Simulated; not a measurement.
Job for the program: U-CCSD(T)/cc-pVTZ on CH2 (SMILES [CH2]), 2S+1 = 3, a point of a bond scan (R = 2.911 Å).

Input:
```yaml
crystal:
  periodic: [false, false, false]
  atoms:
    - {symbol: C, position_ang: [-0.00036081, 0.10309191, 0.00000000]}
    - {symbol: H, position_ang: [-2.68638853, -1.01971508, 0.00000000]}
    - {symbol: H, position_ang: [0.99735074, -0.30578891, 0.00000000]}
basis:
  gaussian:
    orbitals: cc-pVTZ
magnetization: {spin_polarized: true, initial_magnetization: 2}
correlation: {method: ccsd_t, electrons: outside_noble_gas}
scf: {omitted_lower_state_checks: [cluster_reference]}
```

Program output:

```
WARN dft: RAYON_NUM_THREADS=1 ignored (pool sized by the plan → 1); use --threads N
Functional definition: HF
these checks for a lower state are left out or cut short: cluster_reference
integrals: 0.03 GiB planned
319 factors; integrals over basis functions are off by at most 1.0e-3 eV
mean field: 0.07 GiB planned
mean field evaluation 1: about -1052.9250 eV, gradient 9.3e0 eV
mean field evaluation 2: about -1052.9256 eV, gradient 9.3e0 eV
mean field evaluation 4: about -1055.2330 eV, gradient 1.8e0 eV
mean field evaluation 8: about -1055.2943 eV, gradient 3.7e-1 eV
mean field evaluation 16: about -1055.3930 eV, gradient 3.0e-2 eV
mean field evaluation 32: about -1055.2313 eV, gradient 1.2e-1 eV
mean field evaluation 64: about -1055.3335 eV, gradient 1.6e-1 eV
mean field evaluation 96: about -1055.2311 eV, gradient 2.4e-4 eV
mean field evaluation 128: about -1055.3931 eV, gradient 3.4e-2 eV
mean field -1055.52379281 eV, -38.7897839260 hartree, gradient 1.1e-6 eV, S^2 2.984693; 10 other end points of the search recorded, 0 dependent functions left out
1 core orbitals not correlated
reference -1055.52379281 eV, -38.7897839260 hartree; 4, 2 occupied and 53, 55 virtual orbitals, 319 factors
second order -2.14387299 eV of doubles, -0.00000000 eV of singles
coupled cluster: 0.12 GiB planned
cycle   1  -2.44549333 eV  change   -3.0e-1 eV  update   3.8e-2
cycle   2  -2.55799220 eV  change   -1.1e-1 eV  update   1.8e-2
cycle   3  -2.57491023 eV  change   -1.7e-2 eV  update   8.7e-3
cycle   4  -2.57487334 eV  change    3.7e-5 eV  update   3.1e-3
cycle   5  -2.57557646 eV  change   -7.0e-4 eV  update   2.4e-3
cycle   6  -2.57648643 eV  change   -9.1e-4 eV  update   2.2e-3
cycle   7  -2.57870973 eV  change   -2.2e-3 eV  update   1.9e-3
cycle   8  -2.58072968 eV  change   -2.0e-3 eV  update   1.3e-3
cycle   9  -2.58147449 eV  change   -7.4e-4 eV  update   7.8e-4
cycle  10  -2.58189596 eV  change   -4.2e-4 eV  update   5.3e-4
cycle  11  -2.58204024 eV  change   -1.4e-4 eV  update   3.9e-4
cycle  12  -2.58220039 eV  change   -1.6e-4 eV  update   2.4e-4
cycle  13  -2.58219696 eV  change    3.4e-6 eV  update   1.1e-4
cycle  14  -2.58219375 eV  change    3.2e-6 eV  update   5.7e-5
cycle  15  -2.58220929 eV  change   -1.6e-5 eV  update   4.7e-5
cycle  16  -2.58222513 eV  change   -1.6e-5 eV  update   4.2e-5
cycle  17  -2.58224422 eV  change   -1.9e-5 eV  update   3.7e-5
cycle  18  -2.58224016 eV  change    4.1e-6 eV  update   2.8e-5
cycle  19  -2.58223396 eV  change    6.2e-6 eV  update   2.1e-5
cycle  20  -2.58223207 eV  change    1.9e-6 eV  update   1.7e-5
cycle  21  -2.58223486 eV  change   -2.8e-6 eV  update   1.1e-5
cycle  22  -2.58223388 eV  change    9.8e-7 eV  update   5.6e-6
cycle  23  -2.58223183 eV  change    2.1e-6 eV  update   3.3e-6
coupled cluster: 0.12 GiB planned
perturbative correction -0.07073100 eV, -0.0025993162 hartree
Total energy: -1058.17675564 eV, -38.8872785116 hartree
Checks for a lower state left out: cluster_reference
```

Self-consistency was reached. Its determinant has ⟨S²⟩ = 2.98, a mixture of spin states.

Cost: around 1.2 core-seconds (rough).
